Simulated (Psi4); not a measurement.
**BLYP/cc-pVTZ run of H2O3 (trioxidane)**

What is the energy change on altering one bond length of H2O3 (trioxidane) at BLYP/cc-pVTZ? 

The calculation is run with Psi4 1.11.

## (1) The structure to begin with

The species is H2O3 (5 atoms), meant as a singlet with charge 0. As SMILES, `OOO`. The shape is that of a PBE0-D4/def2-TZVP optimisation. This is one conformer, not always the lowest.

Bond lengths: O1–O2 1.402 Å, O2–O3 1.402 Å, O1–H4 0.969 Å, O3–H5 0.969 Å. Angles: O1–O2–O3 107.8°, O2–O1–H4 102.4°, O2–O3–H5 102.4°.

## (2) A single-point energy at BLYP/cc-pVTZ

h2o3.xyz reads:

```xyz
5
H2O3
O     -0.181130     1.089000    -0.266140
O      0.631550    -0.044720    -0.410060
O      0.061330    -1.080520     0.343910
H     -0.888310     0.920970    -0.906370
H      0.376540    -0.884730     1.238650
```

h2o3_ase.py reads:

```python
import numpy as np
from ase.calculators.psi4 import Psi4
from ase.io import read

a = read('h2o3.xyz')
calc = Psi4(atoms=a, method='blyp', basis='cc-pVTZ', memory='2200MB', num_threads=1, charge=0, multiplicity=1, label='calc')
calc.psi4.set_options({'puream': True, 'e_convergence': 1e-09, 'd_convergence': 1e-08, 'scf_type': 'pk', 'dft_radial_points': 99, 'dft_spherical_points': 590})
a.calc = calc

print(f'energy: {a.get_potential_energy():.6f} eV')
```

Started as:

```bash
$ python h2o3_ase.py
```

calc.dat:

```text
[...]
  Running in c1 symmetry.
[...]
  Nuclear repulsion =   80.017886790618746
[...]
  Multiplicity = 1
[...]
  Nalpha       = 13
  Nbeta        = 13
[...]
    Number of basis functions: 118
[...]
   @RKS iter   1:  -226.58306032759180   -2.29167e-01   6.38403e-03 ADIIS/DIIS
[...]
   @RKS iter  11:  -226.76642124635421   -1.07434e-11   2.92306e-09 DIIS
[...]
    Orbital Energies [Eh]
    ---------------------
    Doubly Occupied:
       1A    -18.890073     2A    -18.838706     3A    -18.838702
       4A     -1.096699     5A     -0.943390     6A     -0.754853
       7A     -0.536694     8A     -0.440066     9A     -0.430478
      10A     -0.388125    11A     -0.275888    12A     -0.264584
      13A     -0.235872
[...]
  @RKS Final Energy:  -226.76642124635421
   => Energetics <=
    Nuclear Repulsion Energy =             80.0178867906187463
    One-Electron Energy =                -470.7472312517457453
    Two-Electron Energy =                 190.3382283911404897
    DFT Exchange-Correlation Energy =     -26.3753051763677355
    Empirical Dispersion Energy =           0.0000000000000000
    VV10 Nonlocal Energy =                  0.0000000000000000
    Total Energy =                       -226.7664212463542128
[...]
 Multipole Moments:
 ------------------------------------------------------------------------------------
     Multipole            Electronic (a.u.)      Nuclear  (a.u.)        Total (a.u.)
 ------------------------------------------------------------------------------------
 L = 1.  Multiply by 2.5417464519 to convert [e a0] to [Debye]
 Dipole X            :          0.4490505           -0.7671202           -0.3180697
 Dipole Y            :         -0.0317928            0.0543230            0.0225302
 Dipole Z            :         -0.2915710            0.4980865            0.2065155
 Magnitude           :                                                    0.3799008
[...]
```

On the terminal:

```text
energy: -6170.628626 eV
```

It took 11 s on 1 thread of AMD EPYC 9B45 (Zen 5), shared host; peak memory 0.71 GiB.

## (3) The distorted shape: energy and forces at BLYP/cc-pVTZ

input.dat reads:

```
memory 2200 MB

molecule {
  0 1
  O     -0.095584     1.244393    -0.379252
  O      0.717096     0.110673    -0.523172
  O      0.061330    -1.080520     0.343910
  H     -0.802764     1.076363    -1.019482
  H      0.376540    -0.884730     1.238650
  symmetry c1
  no_reorient
  no_com
}

set globals {
  basis cc-pVTZ
  puream true
  e_convergence 1e-09
  d_convergence 1e-08
  scf_type pk
  dft_radial_points 99
  dft_spherical_points 590
}

e, wfn = gradient('blyp', return_wfn=True)
oeprop(wfn, 'MULLIKEN_CHARGES', 'WIBERG_LOWDIN_INDICES', 'DIPOLE')
```

Started as:

```bash
$ psi4 -n 1 input.dat output.dat
```

output.dat (excerpt; [...] marks lines left out):

```text
[...]
  Running in c1 symmetry.
[...]
  Nuclear repulsion =   75.398031100954853
[...]
  Multiplicity = 1
[...]
  Nalpha       = 13
  Nbeta        = 13
[...]
    Number of basis functions: 118
[...]
   @RKS iter   1:  -226.56071991987656   -3.99167e-01   6.69516e-03 ADIIS/DIIS
[...]
   @RKS iter  12:  -226.76548828392407   -2.17142e-11   4.07045e-09 DIIS
[...]
  @RKS Final Energy:  -226.76548828392407
   => Energetics <=
    Nuclear Repulsion Energy =             75.3980311009548529
    One-Electron Energy =                -461.7006375229916557
    Two-Electron Energy =                 185.8299951585715633
    DFT Exchange-Correlation Energy =     -26.2928770204588602
    Empirical Dispersion Energy =           0.0000000000000000
    VV10 Nonlocal Energy =                  0.0000000000000000
    Total Energy =                       -226.7654882839240713
[...]
  -Total Gradient:
     Atom            X                  Y                   Z
    ------   -----------------  -----------------  -----------------
       1       -0.004912711731    -0.008844570670    -0.008538562959
       2        0.005554990015     0.025598418950    -0.019549800183
       3       -0.001966577833    -0.010074673327     0.026932250282
       4        0.009256513431     0.002090077440     0.008366682377
       5       -0.007933372906    -0.008771546627    -0.007210670323
[...]
 Multipole Moments:
 ------------------------------------------------------------------------------------
     Multipole            Electronic (a.u.)      Nuclear  (a.u.)        Total (a.u.)
 ------------------------------------------------------------------------------------
 L = 1.  Multiply by 2.5417464519 to convert [e a0] to [Debye]
 Dipole X            :         -9.8759636            9.5176283           -0.3583353
 Dipole Y            :         -4.2743596            4.5126679            0.2383083
 Dipole Z            :          8.1536428           -8.0293405            0.1243023
 Magnitude           :                                                    0.4479354
[...]
  Mulliken Charges: (a.u.)
   Center  Symbol    Alpha    Beta     Spin     Total
       1     O     4.06902  4.06902  0.00000 -0.13805
       2     O     4.03065  4.03065  0.00000 -0.06129
       3     O     4.12597  4.12597  0.00000 -0.25194
[...]
```

It took 19 s on 1 thread of AMD EPYC 9B45 (Zen 5), shared host; peak memory 0.7 GiB.

## (4) What came out

At BLYP/cc-pVTZ:

```
                                                         quantity          value
                                        first shape: total energy  -226.76642 Eh
                                       first shape: dipole moment         0.97 D
                                         first shape: HOMO energy       -6.42 eV
                                         first shape: LUMO energy       -0.76 eV
                                       first shape: HOMO–LUMO gap        5.66 eV
                                    distorted shape: total energy  -226.76549 Eh
                                   distorted shape: dipole moment         1.14 D
                                     distorted shape: HOMO energy       -6.74 eV
                                     distorted shape: LUMO energy       -3.06 eV
                                   distorted shape: HOMO–LUMO gap        3.68 eV
                        distorted shape: largest force on an atom     1.681 eV/Å
energy change with the O2–O3 bond stretched from 1.402 to 1.613 Å       0.025 eV
```

With the O2–O3 bond stretched from 1.402 to 1.613 Å the energy rises by 0.03 eV (0.6 kcal/mol). The first shape isn't relaxed at this level, so the change isn't measured from a minimum.
